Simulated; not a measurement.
System: fluorite SrCl2. Method: RPBE (PAW).

The input as run:

Input:
```yaml
crystal:
  lattice:
    - [0.0, 3.6389712365, 3.6389712365]
    - [3.6389712365, 0.0, 3.6389712365]
    - [3.6389712365, 3.6389712365, 0.0]
  atoms:
    - { symbol: Sr, position: [0.0, 0.0, 0.0] }
    - { symbol: Cl, position: [0.25, 0.25, 0.25] }
    - { symbol: Cl, position: [0.75, 0.75, 0.75] }
basis:
  ecutwfc: 520
  ecutrho_ratio: 4
  xc_grid: 2
kpoints:
  mp_grid: { grid: [8, 8, 8] }
hamiltonian:
  xc: rpbe
  dispersion: none
  pseudopotentials: { kind: paw }
scf:
  occupations: { method: fermi_dirac, width: 0.01 }
  convergence: { dr2_threshold: 0.0000000003 }
output:
  forces: true
  stress: true
  eigenvalues: true
```

Problem. How many irreducible k-points, plane waves at Γ does the program set up, and what pressure does the run end with?

Solution. 29 irreducible k-points, 2637 plane waves at Γ; P = -1.03 GPa, so the cell is stretched on average and its volume would shrink at this level.

The run printed, among other lines:

```
Crystal: 3 atoms, lattice volume = 96.375 Å³
Basis set: ecut = 520 eV, 2637 PW (Γ), exchange–correlation on 80×80×80 points (8 copies of the dense FFT grid, shifted against one another)
Bands: 16, of which v1, the nominal top of the filled ones, is band 12 counted from 1 (11 counted from 0)
Symmetry: 48 space group operations
Space group: Fm-3m (ITA 225), of the structure as read, at distance tolerance 4.6e-5 Å
k-points: 29 of 512
Functional: x = rpbe, c = pbe(β = 0.06672455060314922)
SCF iter   1: F=—  HF=-5724.977822 eV  |F-HF|=—  |Δ(HF+E_count)|=         —  Δρ=2.54e-3  dr2=7.21e-3
SCF iter   2: F=—  HF=-5724.977229 eV  |F-HF|=—  |Δ(HF+E_count)|=   5.93e-4  Δρ=1.23e-3  dr2=7.77e-4
  ...
SCF iter   6: F=—  HF=-5724.977406 eV  |F-HF|=—  |Δ(HF+E_count)|=   6.07e-8  Δρ=2.08e-6  dr2=5.55e-9
SCF iter   7: F=-5724.977406 eV  HF=-5724.977406 eV  |F-HF|=1.63e-10  |Δ(HF+E_count)|=   2.13e-9  Δρ=5.23e-7  dr2=2.71e-10
SCF 1 converged in 7 iterations: F = -5724.977406 eV  dr2 = 2.71e-10
SCF converged after 7 iterations
Free energy (F): -5724.977406 eV
Internal energy: -5724.977406 eV  (E = F + TS)
E sigma→0 (E₀):  -5724.977406 eV
Fermi energy:    4.699860 eV
--- Forces (eV/Å), atoms counted from 1 ---
  atom   1  Sr    -0.00000000     0.00000000     0.00000000
  atom   2  Cl    -0.00000000     0.00000000    -0.00000000
  atom   3  Cl    -0.00000000    -0.00000000    -0.00000000
--- Stress (GPa, compression-positive) ---
       -1.028984       0.000000       0.000000
        0.000000      -1.028984       0.000000
        0.000000       0.000000      -1.028984
  P = ⅓ Tr σ = -1.0290 GPa (-10.290 kbar)
```

The cell is one volume of an energy–volume scan, off the minimum.

The PAW data were made under PBE.

Note: the cell is over a tenth larger than the published one: in part RPBE's own overestimate of the volume, in part the stretch of this point of the scan, which the negative pressure shows.
